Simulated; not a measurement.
# BH2SF (built from SMILES FBS): search for a transition state

Wanted: the transition state of a 1,2-elimination (form F2–H4 and break B1–F2, S3–H4). The guess is relaxed with those distances held, a saddle search follows, and vibrations and two downhill relaxations check it.

Program: an electronic-structure code, Gaussian basis. Level of theory: PBE0-D4, def2-SVP first, then def2-TZVP. These are calculated values, not measurements.

## Step 1: The starting structure

The guess: 5 atoms, charge 0, spin multiplicity 1.

Atoms are counted from 1 here; the program's logs count them from 0.

Bond lengths: B1–S3 1.687 Å, B1–H5 1.153 Å. Angles: S3–B1–H5 146.8°.

Geometry (Å):

```
atom    x (Å)    y (Å)    z (Å)
  B1  -0.0865   0.4348   0.3863
  F2   0.9213  -0.8625   0.0299
  S3  -1.1837   0.3310  -0.8908
  H4   0.1158  -0.9001  -0.8661
  H5   0.2331   0.9968   1.3406
```

Distances that are to change: F2–H4 1.21 Å, B1–F2 1.68 Å, S3–H4 1.79 Å.

## Step 2: Relaxing the guess with the reacting distances held

File hold/in.yaml:

```yaml
crystal:
  periodic: [false, false, false]
  atoms:
    - {symbol: B, position_ang: [-0.086500, 0.434800, 0.386300]}
    - {symbol: F, position_ang: [0.921300, -0.862500, 0.029900]}
    - {symbol: S, position_ang: [-1.183700, 0.331000, -0.890800]}
    - {symbol: H, position_ang: [0.115800, -0.900100, -0.866100]}
    - {symbol: H, position_ang: [0.233100, 0.996800, 1.340600]}
basis:
  gaussian: {orbitals: def2-SVP}
hamiltonian: {xc: pbe0, dispersion: d4}
relax: {f_tol: 0.08, max_steps: 120, escape_saddle: false, constraints: [{distance: [1, 3]}, {distance: [0, 1]}, {distance: [2, 3]}]}
```

Run with:

```console
dft run in.yaml --threads 2 --pin off --events-out ev --progress --plain --max-ram 4352MiB
```

The runs that follow: A starting Hessian; Saddle search in the small basis; Saddle search in triple zeta; Vibrations at the point found; Relaxing after a step of 0.30 Å one way along the mode; Relaxing after a step of 0.30 Å the other way along the mode.

**Question.** What will these runs give? Wanted: imaginary mode; barrier from the start side; barrier from the end side; energy of the step; pairs that change; zero-point energy at the saddle.

The runs gave:

```
                       quantity                                     value
                 imaginary mode                                 527i cm⁻¹
    barrier from the start side                                  2.320 eV
      barrier from the end side                                  0.394 eV
             energy of the step                                 +1.926 eV
              pairs that change  F2–H4 formed, B1–F2 broken, S3–H4 broken
zero-point energy at the saddle                                  0.607 eV
```

**Reading.** One imaginary mode, 527i cm⁻¹, makes this a first-order saddle. The two relaxations end on the structures that were planned. At PBE0-D4/def2-TZVP the electronic barrier is 2.320 eV, about 90 kT at 298 K, and the step runs 1.926 eV uphill. A step off the saddle overshot and began above it in energy, so the link to its end is likely but not proven. Lower complexes than these ends may exist.

Cost: 8 timed runs behind this (inputs of 5 atoms) took 0.6 to 28 s of wall time each (median 8.6 s), on 2 threads of Arm Neoverse V1. Among them: PBE0-D4/def2-SVP (2 runs), 3.2 to 14 s each; PBE0-D4/def2-TZVP (2 runs), 15 to 20 s each; PBE0-D4/def2-TZVP vibrational analysis, 28 s. This isn't a like-for-like benchmark. The hosts were shared, so the times are rough. The program was a development build.
